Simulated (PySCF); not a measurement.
## How the method moves the bond dissociation enthalpies of acetone

Structure: `CC(C)=O` (C3H6O). Numbering: `[CH3:1][C:2]([CH3:3])=[O:4]`

All levels share the PBE0-D3(BJ)/def2-SVP structures and the PBE0-D3(BJ)/def2-SVP thermal terms; only the single-point energies (PySCF) change. Values are bond dissociation enthalpies (298 K, kJ/mol).

```csv
level,C1–C2,C1–H,abs. error
HF/def2-TZVP,242,287,110.7
BHandHLYP/def2-TZVP,324,385,29.1
BLYP-D3(BJ)/def2-TZVP,324,384,28.6
r2SCAN-D3(BJ)/def2-TZVP (grid 3),326,379,26.5
B3LYP-D3(BJ)/def2-TZVP,334,391,18.9
LC-ωPBE/def2-TZVP,339,388,13.6
CAM-B3LYP-D3(BJ)/def2-TZVP,340,395,12.9
BP86-D3(BJ)/def2-TZVP,341,396,11.9
B97-2/def2-TZVP,344,388,8.7
PBE-D3(BJ)/def2-TZVP,347,385,5.8
PBE0-D3(BJ)/pcseg-2,347,387,5.4
PBE0-D3(BJ)/def2-TZVP,348,386,5.1
PBE0-D3(BJ)/6-311+G**,348,387,4.4
"PBE0-D3(BJ)/6-311++G(2d,2p)",349,388,3.9
PBE0-D3(BJ)/aug-cc-pVDZ,352,383,0.7
PBE0-D3(BJ)/pcseg-1,353,386,0.2
ωB97M-D3(BJ)/def2-TZVP (grid 3),353,400,0.2
ωB97X-D3(BJ)/def2-TZVP,354,398,0.9
PBE0-D3(BJ)/aug-pcseg-1,355,387,1.9
M06-2X/def2-TZVP (grid 3),356,398,3.4
PBE0-D3(BJ)/def2-SVP,360,387,6.9
PBE0-D3(BJ)/def2-SV(P),360,380,7.3
PBE0-D3(BJ)/def2-SVPD,361,388,8.5
PBE0-D3(BJ)/6-31G*,364,389,10.6
LDA/def2-TZVP,416,435,63.3
ATcT 1.112,353,n/a,
```

Hartree-Fock leaves out electron correlation, so its bond energies come out too low, often by 100 kJ/mol or more.

The widest spread is that of C1–C2: 174 kJ/mol, from 242 to 416.

Caveats: radicals beside a multiple bond are drawn in one resonance form, and their spin spreads.

Run times: 25 timed runs behind this (inputs of 10 atoms) took 4.5 s to 4.3 min of wall time each (median 15 s), on one thread of Arm Neoverse V1. The hosts were shared with other jobs, which can slow a run.
